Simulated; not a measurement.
Pulling on the Si1–H2 bond in SiH4 (SMILES [SiH4]) (multiplicity 1 held, fragments rigid). Energies count from the point at 1.480 Å.
Geometry at that point (charge 0, multiplicity 1):
```xyz
5

Si     0.00000     0.00000     0.00000
H     -0.18364    -1.14635    -0.91836
H     -0.73864     1.17247    -0.52051
H      1.44017     0.32787     0.09808
H     -0.51789    -0.35400     1.34078
```

Restricted levels (R-, RO-) in cc, def2 and unpolarised 6-31G sets keep to the state of the molecule at rest. U- levels take the lowest unrestricted solution at each point, which mixes spins at long bonds. Active spaces are followed from a long bond inwards. Curves can end on different states.

Frozen-core correlation.

Programs: an electronic-structure code.

Energies in eV.

| R (Å) | R-PBE/cc-pV(T+d)Z | U-PBE/cc-pV(T+d)Z | R-wB97X-V/cc-pV(T+d)Z | U-MP2/cc-pV(T+d)Z | SC-NEVPT2 on CASSCF(2,2)/cc-pV(T+d)Z | FIC-MRCISD+Q on CASSCF(2,2)/cc-pV(T+d)Z |
|---|---|---|---|---|---|---|
| 1.184 | 1.33 | 1.33 | 1.29 | 1.26 | 1.31 | 1.27 |
| 1.332 | 0.28 | 0.28 | 0.26 | 0.24 | 0.27 | 0.25 |
| 1.480 | 0.00 | 0.00 | 0.00 | 0.00 | 0.00 | 0.00 |
| 1.628 | 0.13 | 0.13 | 0.16 | 0.18 | 0.14 | 0.16 |
| 1.776 | 0.46 | 0.46 | 0.54 | 0.58 | 0.50 | 0.53 |
| 1.998 | 1.12 | 1.12 | 1.28 | 1.34 | 1.18 | 1.24 |
| 2.220 | 1.81 | 1.81 | 2.06 | 2.27 | 1.87 | 1.95 |
| 2.590 | 2.85 | 2.85 | 3.28 | 3.44 | 2.82 | 2.93 |
| 2.961 | 3.65 | 3.54 | 4.30 | 3.82 | 3.43 | 3.56 |
| 3.405 | 4.32 | 3.84 | 5.25 | 3.97 | 3.79 | 3.93 |
| 3.997 | 4.87 | 3.94 | 6.17 | 4.01 | 3.94 | 4.09 |
| 4.737 | 5.21 | 3.96 | 6.92 | 4.03 | 3.98 | 4.13 |

Doubts at one or more of the structures used: a restricted determinant that unrestricted orbitals would lower (R-PBE/cc-pV(T+d)Z, R-wB97X-V/cc-pV(T+d)Z); a spin-contaminated determinant (U-PBE/cc-pV(T+d)Z, U-MP2/cc-pV(T+d)Z).
